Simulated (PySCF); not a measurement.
An unknown is described by computed data only.

Formula: C8H11N.

| Property | Result |
| --- | --- |
| Rotational structure | rotational constants A, B, C: 1.982, 0.969, 0.681 GHz [GFN2-xTB] |
| 1H NMR | chemical shifts (computed TMS as zero) by class: 6.73 (1 H), 6.48 (1 H), 6.40 (1 H), 2.40 (2 H), 2.10 (3 H), 1.12 (3 H) ppm [GIAO PBE0/pcSseg-1] |
| Dipole | 4.46 D [PBE0/pcSseg-1] |
| NMR, other nuclei | isotropic shieldings of nuclei other than C and H, by class: -45 (1 N) ppm [GIAO PBE0/pcSseg-1] |
| 13C NMR | chemical shifts (computed TMS as zero) by class: 155.8 (1 C), 143.4 (1 C), 128.2 (1 C), 123.3 (1 C), 119.0 (1 C), 27.1 (1 C), 22.9 (1 C), 15.8 (1 C) ppm [GIAO PBE0/pcSseg-1] |

The electronic properties come from PySCF, for the isolated species, density fitting. Levels stand in brackets. The structure is a single GFN2-xTB conformer in the gas phase; no vibrational or solvent corrections. NMR values are class means; diastereotopic atoms form classes of their own.

Q: Propose a structure and show how it fits.

A: Numbering: `[CH3:1]/[CH:2]=[CH:3]/[C:4]([C:5]#[N:6])=[CH:7]\[CH2:8][CH3:9]`. Its formula, C8H11N, gives 4 degrees of unsaturation: 0 rings and 4 π bonds in the structure found. 8 carbons fall into 8 classes; from least to most shielded: alkene CH carbon [C7] (155.8 ppm), alkene CH carbon [C2] (143.4 ppm), alkene CH carbon [C3] (128.2 ppm), nitrile carbon [C5] (123.3 ppm), fully substituted alkene carbon [C4] (119.0 ppm), allylic carbon [C8] (27.1 ppm), allylic carbon [C1] (22.9 ppm), methyl carbon [C9] (15.8 ppm). Hydrogen classes from least to most shielded: 1 H on an alkene CH carbon, C2 (6.73 ppm), 1 H on an alkene CH carbon, C3 (6.48 ppm), 1 H on an alkene CH carbon, C7 (6.40 ppm), 2 H on an allylic carbon, C8 (2.40 ppm), 3 H on an allylic carbon, C1 (2.10 ppm), 3 H on a methyl carbon, C9 (1.12 ppm). The other shieldings belong to: -45 ppm, nitrile nitrogen [N6]. The optimised geometry has point group C1 and is an asymmetric top. Structure: `C/C=C/C(C#N)=C\CC`. Computed isomers that give other values at the same levels: `C#CC[C@@H](C)[C@@H](C)C#N` (13C chemical shifts (computed TMS as zero) by class: 125.7 (1 C), 87.9 (1 C), 77.1 (1 C), 42.3 (1 C), 28.7 (1 C), 27.4 (1 C), 19.5 (1 C), 17.0 (1 C) ppm); `CN(C)c1ccccc1` (13C chemical shifts (computed TMS as zero) by class: 153.0 (1 C), 134.8 (2 C), 121.1 (1 C), 114.9 (2 C), 42.6 (2 C) ppm); `C[C@@H]1C[C@H]2C[C@@H]1[C@@H]2C#N` (13C chemical shifts (computed TMS as zero) by class: 126.8 (1 C), 52.3 (1 C), 47.2 (1 C), 41.3 (1 C), 37.6 (1 C), 37.1 (1 C), 33.3 (1 C), 20.6 (1 C) ppm). The assignments are read from this structure; whether some other isomer fits the data as well wasn't checked.

Conformer computed: `[CH3:1]/[CH:2]=[CH:3]/[C:4]([C:5]#[N:6])=[CH:7]\[CH2:8][CH3:9]`: C2–C3–C4–C5 -1°, C4–C7–C8–C9 -120°.

Cost: 4 timed runs behind this (PBE0/pcSseg-1 NMR shielding; inputs of 20 atoms) needed 32 to 38 s of wall time each, on one thread of Arm Neoverse V1 (where recorded). Some hosts were shared, so the times are rough.
